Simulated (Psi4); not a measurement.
# C3H7F (SMILES CC(C)F) at SVWN5/cc-pVDZ

What is the energy change on altering one bond length of C3H7F at SVWN5/cc-pVDZ? 

Program for the calculation: Psi4 1.11.

**1. The system as given**

The species is C3H7F (11 atoms), meant as a singlet with charge 0. As SMILES, `CC(C)F`. Geometry: relaxed at PBE0-D4/def2-TZVP.

Bond lengths: C1–C2 1.508 Å, C2–C3 1.508 Å, C2–F4 1.396 Å, C1–H5 1.091 Å, C1–H6 1.092 Å, C1–H7 1.092 Å, C2–H8 1.096 Å, C3–H9 1.092 Å, C3–H10 1.091 Å, C3–H11 1.092 Å. Some angles: C1–C2–C3 113.9°, C1–C2–F4 108.3°, C3–C2–F4 108.3°, C1–C2–H8 110.1°, C3–C2–H8 110.1°, F4–C2–H8 105.9°, C2–C1–H5 110.6°, C2–C1–H6 110.3°, C2–C1–H7 110.4°, C2–C3–H9 110.4°.

**2. Energy and forces at SVWN5/cc-pVDZ**

c3h7f.xyz reads:

```xyz
11
C3H7F
C     -0.234500     1.045100    -0.703000
C     -0.479600    -0.306600    -0.081300
C      0.626400    -0.766200     0.834700
F     -0.614100    -1.242400    -1.108400
H     -1.041900     1.303400    -1.390000
H     -0.180600     1.814100     0.071000
H      0.707700     1.043900    -1.256000
H     -1.436600    -0.307200     0.453700
H      1.578500    -0.788700     0.299400
H      0.417300    -1.766700     1.216600
H      0.722800    -0.085600     1.683800
```

job.py reads:

```python
import psi4

psi4.set_memory(1600000000)
psi4.set_num_threads(1)
psi4.core.set_output_file('psi4.out', False)

with open('c3h7f.xyz') as f:
    atoms = ''.join(f.readlines()[2:])
molecule = psi4.geometry('0 1\n' + atoms + 'symmetry c1')

options = {'basis': 'cc-pVDZ', 'reference': 'rks', 'puream': True, 'e_convergence': 1e-09, 'd_convergence': 1e-08, 'scf_type': 'pk', 'dft_radial_points': 99, 'dft_spherical_points': 590}
psi4.set_options(options)

e, wfn = psi4.gradient("scf", dft_functional={"name": "SVWN5", "x_functionals": {"LDA_X": {}}, "c_functionals": {"LDA_C_VWN": {}}}, return_wfn=True)
psi4.oeprop(wfn, "LOWDIN_CHARGES", "QUADRUPOLE", "DIPOLE")
print('gradient / Eh bohr^-1')
print(e.np.round(6))
print(f'energy = {wfn.energy():.10f} Eh')
```

Run with:

```
python job.py
```

psi4.out:

```text
[...]
  Running in c1 symmetry.
[...]
  Nuclear repulsion =  133.058599214639941
[...]
  Multiplicity = 1
[...]
  Nalpha       = 17
  Nbeta        = 17
[...]
    Number of basis functions: 91
[...]
   @RKS iter   1:  -216.09370373372363    6.81012e-02   1.07459e-02 ADIIS/DIIS
[...]
   @RKS iter  11:  -216.60628114175452   -1.01750e-11   9.27599e-09 DIIS
[...]
    Orbital Energies [Eh]
    ---------------------
    Doubly Occupied:
       1A    -24.061632     2A     -9.847169     3A     -9.772774
       4A     -9.772749     5A     -1.063518     6A     -0.710185
       7A     -0.627601     8A     -0.530026     9A     -0.448630
      10A     -0.417357    11A     -0.401873    12A     -0.352215
      13A     -0.347968    14A     -0.334196    15A     -0.322707
      16A     -0.272488    17A     -0.266293
[...]
  @RKS Final Energy:  -216.60628114175452
   => Energetics <=
    Nuclear Repulsion Energy =            133.0585992146399406
    One-Electron Energy =                -561.3947350446119344
    Two-Electron Energy =                 239.2867224884686266
    DFT Exchange-Correlation Energy =     -27.5568678002511191
    Empirical Dispersion Energy =           0.0000000000000000
    VV10 Nonlocal Energy =                  0.0000000000000000
    Total Energy =                       -216.6062811417545220
[...]
  -Total Gradient:
     Atom            X                  Y                   Z
    ------   -----------------  -----------------  -----------------
       1        0.002671892027     0.013302546140    -0.007668410910
       2       -0.012298712812     0.001862761796     0.009134003282
       3        0.011698395450    -0.005761739185     0.008474546679
       4       -0.001152163638    -0.001510532624    -0.001148763610
       5        0.008997593135    -0.002607587852     0.007787568088
       6       -0.000778856918    -0.008912280514    -0.008368168289
       7       -0.010848157724     0.000519776211     0.006224010757
       8        0.011418551843    -0.000867662288    -0.007419874797
       9       -0.010658671086     0.000117540728     0.006572806396
      10        0.002411818300     0.011255293242    -0.003998464900
      11       -0.001469501266    -0.007402894107    -0.009590534056
[...]
 Multipole Moments:
 ------------------------------------------------------------------------------------
     Multipole            Electronic (a.u.)      Nuclear  (a.u.)        Total (a.u.)
 ------------------------------------------------------------------------------------
 L = 1.  Multiply by 2.5417464519 to convert [e a0] to [Debye]
 Dipole X            :         -2.2769155            2.3802645            0.1033489
 Dipole Y            :         -3.9258969            4.3660588            0.4401619
 Dipole Z            :         -3.3495888            3.8102795            0.4606907
 Magnitude           :                                                    0.6454916
 L = 2.  Multiply by 1.3450342976 to convert [e a0^2] to [Debye ang]
 Quadrupole XX       :        -67.0048265           48.4033497          -18.6014768
 Quadrupole XY       :          1.8676691           -2.2886398           -0.4209707
[...]
```

Standard output:

```text
gradient / Eh bohr^-1
[[ 0.002672  0.013303 -0.007668]
 [-0.012299  0.001863  0.009134]
 [ 0.011698 -0.005762  0.008475]
 [-0.001152 -0.001511 -0.001149]
 [ 0.008998 -0.002608  0.007788]
 [-0.000779 -0.008912 -0.008368]
 [-0.010848  0.00052   0.006224]
 [ 0.011419 -0.000868 -0.00742 ]
 [-0.010659  0.000118  0.006573]
 [ 0.002412  0.011255 -0.003998]
 [-0.00147  -0.007403 -0.009591]]
energy = -216.6062811418 Eh
```

Run time: 14 s. Hardware: 1 thread of AMD EPYC 9R45 (Zen 5), shared host; peak memory 0.77 GiB.

**3. The distorted shape**

job.dat reads:

```
memory 1600 MB

molecule {
  0 1
  C     -0.375854     1.045280    -0.620036
  C     -0.620954    -0.306420     0.001664
  C      0.485046    -0.766020     0.917664
  F     -0.755454    -1.242220    -1.025436
  H     -1.183254     1.303580    -1.307036
  H     -0.321954     1.814280     0.153964
  H      0.707700     1.043900    -1.256000
  H     -1.577954    -0.307020     0.536664
  H      1.437146    -0.788520     0.382364
  H      0.275946    -1.766520     1.299564
  H      0.581446    -0.085420     1.766764
  symmetry c1
}

set {
  basis cc-pVDZ
  reference rks
  puream true
  e_convergence 1e-09
  d_convergence 1e-08
  scf_type pk
  dft_radial_points 99
  dft_spherical_points 590
}

e_tot, wfn = gradient("scf", dft_functional={"name": "SVWN5", "x_functionals": {"LDA_X": {}}, "c_functionals": {"LDA_C_VWN": {}}}, return_wfn=True)
oeprop(wfn, "DIPOLE", "QUADRUPOLE", "LOWDIN_CHARGES", title="SCF")
```

Run with:

```
psi4 job.dat job.out -n 1
```

job.out (excerpt; [...] marks lines left out):

```text
[...]
  Running in c1 symmetry.
[...]
  Nuclear repulsion =  132.459215777304593
[...]
  Multiplicity = 1
[...]
  Nalpha       = 17
  Nbeta        = 17
[...]
    Number of basis functions: 91
[...]
   @RKS iter   1:  -216.08495793429111    3.60348e-02   1.06838e-02 DIIS/ADIIS
[...]
   @RKS iter  12:  -216.59724003746877   -3.35376e-12   5.65281e-09 DIIS
[...]
    Orbital Energies [Eh]
    ---------------------
    Doubly Occupied:
       1A    -24.062036     2A     -9.848802     3A     -9.786809
       4A     -9.773031     5A     -1.063921     6A     -0.708873
       7A     -0.623805     8A     -0.527009     9A     -0.447846
      10A     -0.417969    11A     -0.400964    12A     -0.352739
      13A     -0.342337    14A     -0.326378    15A     -0.321073
      16A     -0.272982    17A     -0.266755
[...]
  @RKS Final Energy:  -216.59724003746877
   => Energetics <=
    Nuclear Repulsion Energy =            132.4592157773045926
    One-Electron Energy =                -560.2247258177397953
    Two-Electron Energy =                 238.6742764385235205
    DFT Exchange-Correlation Energy =     -27.5060064355571150
    Empirical Dispersion Energy =           0.0000000000000000
    VV10 Nonlocal Energy =                  0.0000000000000000
    Total Energy =                       -216.5972400374687652
[...]
  -Total Gradient:
     Atom            X                  Y                   Z
    ------   -----------------  -----------------  -----------------
       1       -0.052535099325     0.014550896520     0.024147081086
       2       -0.016322472709     0.002042276928     0.011880211052
       3        0.011932140545    -0.005472468663     0.008058299365
       4       -0.000705125979    -0.001454653330    -0.001732045760
       5        0.007226673549    -0.002657677314     0.009643358918
       6       -0.002959418132    -0.009363672003    -0.007692431188
       7        0.050990281738     0.000244801865    -0.030042358890
       8        0.011783628447    -0.001695674425    -0.007360494626
       9       -0.010425398724    -0.000047935976     0.006787420694
      10        0.002483278240     0.011272744294    -0.004084109378
      11       -0.001476281218    -0.007425200779    -0.009608297337
[...]
```

Run time: 14 s. Hardware: 1 thread of AMD EPYC 9R45 (Zen 5), shared host; peak memory 0.77 GiB.

**4. Results**

At SVWN5/cc-pVDZ:

| quantity | value |
| --- | --- |
| first shape: total energy | -216.60628 Eh |
| first shape: dipole moment | 1.64 D |
| first shape: HOMO energy | -7.25 eV |
| first shape: LUMO energy | 0.92 eV |
| first shape: HOMO–LUMO gap | 8.17 eV |
| first shape: largest force on an atom | 0.801 eV/Å |
| distorted shape: total energy | -216.59724 Eh |
| distorted shape: dipole moment | 1.65 D |
| distorted shape: HOMO energy | -7.26 eV |
| distorted shape: LUMO energy | 0.83 eV |
| distorted shape: HOMO–LUMO gap | 8.09 eV |
| distorted shape: largest force on an atom | 3.066 eV/Å |
| energy change with the C1–H7 bond stretched from 1.092 to 1.256 Å | 0.246 eV |

**Reading.** With the C1–H7 bond stretched from 1.092 to 1.256 Å the energy rises by 0.25 eV (5.7 kcal/mol). The first shape isn't relaxed at this level, so the change isn't measured from a minimum. The largest force (first shape) is 0.80 eV/Å: the shape isn't a stationary point for this species at this level.
